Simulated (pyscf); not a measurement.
Optimised with ωB97X-D3(BJ)/def2-SVP in PySCF.

Question: For H₂N–SiH₃ (SMILES N[SiH3]) + F–SiH₃ (SMILES F[SiH3]) → H₂N–SiH₂–F (SMILES N[SiH2]F) + SiH₄ (SMILES [SiH4]), a four-centre exchange (singlet surface; N–Si, H–Si broken, N–Si, H–Si formed), PBE/def2-TZVP gives ΔE‡ = 0.68 eV and ΔE = -0.36 eV (zero: the separated reactants). In which direction and how far do PBE0-D3(BJ)/def2-TZVP, M06-2X/def2-TZVP, ωB97M-D3(BJ)/def2-TZVP move these?

Answer: PBE0-D3(BJ): ΔE‡ = 0.63 eV, ΔE = -0.35 eV; M06-2X: ΔE‡ = 0.82 eV, ΔE = -0.34 eV; ωB97M-D3(BJ): ΔE‡ = 0.79 eV, ΔE = -0.35 eV. PBE's barrier lies among them. Its reaction energy lies within about 0.02 eV of all three. On the reactant side the descent ends in a complex (not fully relaxed), 0.18 eV under the separated species and 0.86 eV under the saddle at ωB97X-D3(BJ)/def2-TZVP. At ωB97X-D3(BJ) the barrier from the zero used here is 0.68 eV. This is the saddle that the search found; another between the same sides may lie lower.
